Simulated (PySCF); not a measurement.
**C2H2F2 (SMILES F/C=C\F): levels of theory compared**

Wanted: a comparison of 5 runs (B3LYP/6-311+G**, CAM-B3LYP/6-311+G**, M06-L/6-311+G**, r2SCAN/6-311+G**, wB97X/6-311+G**) of C2H2F2. Input form: a Python script.

The calculation is run with PySCF 2.14.0.

1 further run of the same task is left out (set aside as unsound or not needed).

### Step 1. Starting point

C2H2F2: 6 atoms, total charge 0, spin state singlet. As SMILES, `F/C=C\F`. Geometry: relaxed at GFN2-xTB.

Bond lengths: F1–C2 1.335 Å, C2–C3 1.321 Å, C3–F4 1.335 Å, C2–H5 1.079 Å, C3–H6 1.078 Å. Angles: F1–C2–C3 123.7°, C2–C3–F4 123.7°, F1–C2–H5 113.2°, C3–C2–H5 123.0°, C2–C3–H6 123.2°, F4–C3–H6 113.1°.

### Step 2. A single-point energy at B3LYP/6-311+G(d,p) (run 1)

Contents of calc.py:

```python
from pyscf import gto, dft

molecule = gto.M(
    atom='''
F      0.363508    -1.580491    -2.873971
C      0.765736     0.051552    -0.993448
C     -0.618677     0.144394     1.081698
F     -2.574884    -1.385339     1.528770
H      2.342599     1.298582    -1.333731
H     -0.278300     1.471303     2.590682
''',
    unit='bohr',
    max_memory=1860,
    verbose=3,
    charge=0,
    basis='6-311+g**',
)

myscf = dft.RKS(molecule)
myscf.xc = 'b3lyp'
myscf.conv_tol = 1e-10
myscf.grids.level = 5
myscf.kernel()
if not myscf.converged:
    myscf = myscf.newton().run(myscf.mo_coeff, myscf.mo_occ)

energy = myscf.e_tot
print('E = %.10f Eh' % energy)
```

Run with:

```sh
OMP_NUM_THREADS=1 python calc.py
```

Log:

```text
converged SCF energy = -277.142468589333
E = -277.1424685893 Eh
```

Run time: 24 s. Hardware: 1 thread of Arm Neoverse N1, shared host; peak memory 0.5 GiB.

### Step 3. The energy at CAM-B3LYP/6-311+G(d,p) (run 2)

Contents of calc.py:

```python
from pyscf import gto, dft

mol = gto.M(
    atom=[
    ('F', (0.192360, -0.836360, -1.520840)),
    ('C', (0.405210, 0.027280, -0.525710)),
    ('C', (-0.327390, 0.076410, 0.572410)),
    ('F', (-1.362570, -0.733090, 0.808990)),
    ('H', (1.239650, 0.687180, -0.705780)),
    ('H', (-0.147270, 0.778580, 1.370930)),
],
    verbose=3,
    basis='6-311+g**',
    max_memory=1860,
)

mf = dft.RKS(mol)
mf.xc = 'cam-b3lyp'
mf.grids.level = 5
mf.conv_tol = 1e-10
mf.kernel()
if not mf.converged:
    mf = mf.newton().run(mf.mo_coeff, mf.mo_occ)

etot = mf.e_tot
print('E = %.10f Eh' % etot)
```

Run with:

```sh
OMP_NUM_THREADS=1 python calc.py
```

Log:

```text
converged SCF energy = -277.052780176231
E = -277.0527801762 Eh
```

It took 36 s on 1 thread of Arm Neoverse N1, shared host; peak memory 0.5 GiB.

Runs 3 to 4 aren't shown in full; the table further down has their settings and results.

### Step 4. A single-point energy at wB97X/6-311+G(d,p) (run 5)

Contents of run.py:

```python
from pyscf import gto, dft

mol = gto.Mole()
mol.atom = '''
F      0.192360    -0.836360    -1.520840
C      0.405210     0.027280    -0.525710
C     -0.327390     0.076410     0.572410
F     -1.362570    -0.733090     0.808990
H      1.239650     0.687180    -0.705780
H     -0.147270     0.778580     1.370930
'''
mol.max_memory = 1860
mol.basis = '6-311+g**'
mol.charge = 0
mol.verbose = 3
mol.build()

mf = dft.RKS(mol)
mf.xc = 'wb97x'
mf.conv_tol = 1e-10
mf.grids.level = 5
mf.kernel()
if not mf.converged:
    mf = mf.newton().run(mf.mo_coeff, mf.mo_occ)

energy = mf.e_tot
print('E(%s) = %.9f' % ('WB97X', energy))
```

Run with:

```sh
OMP_NUM_THREADS=1 python run.py
```

Log:

```text
converged SCF energy = -277.071400862297
E(WB97X) = -277.071400862
```

It took 35 s on 1 thread of Arm Neoverse N1, shared host; peak memory 0.5 GiB.

### Step 5. All runs side by side

| run | level | energy (Eh) | dipole moment (D) | HOMO energy (eV) | LUMO energy (eV) | wall time |
| --- | --- | --- | --- | --- | --- | --- |
| 1 | B3LYP/6-311+G** | -277.142469 | 2.50 | -7.56 | -0.15 | 24 s |
| 2 | CAM-B3LYP/6-311+G** | -277.052780 | 2.60 | -9.20 | 0.72 | 36 s |
| 3 | M06-L/6-311+G** | -277.095119 | 2.31 | -6.64 | -0.56 | 53 s |
| 4 | r2SCAN/6-311+G** | -277.008554 | 2.38 | -6.67 | -0.56 | 49 s |
| 5 | wB97X/6-311+G** | -277.071401 | 2.57 | -10.18 | 1.91 | 35 s |

### Step 6. Results

```
            quantity          value
 run 5: total energy  -277.07140 Eh
run 5: dipole moment         2.57 D
  run 5: HOMO energy      -10.18 eV
  run 5: LUMO energy        1.91 eV
run 5: HOMO–LUMO gap       12.08 eV
```

In words: The dipole moment (its size) runs from 2.31 D (M06-L/6-311+G**) to 2.60 D (CAM-B3LYP/6-311+G**). The HOMO–LUMO gap runs from 6.08 eV (M06-L/6-311+G**) to 12.08 eV (wB97X/6-311+G**). Totals of different functionals can't be ranked against each other. All runs together took 3.3 min, the longest 53 s.
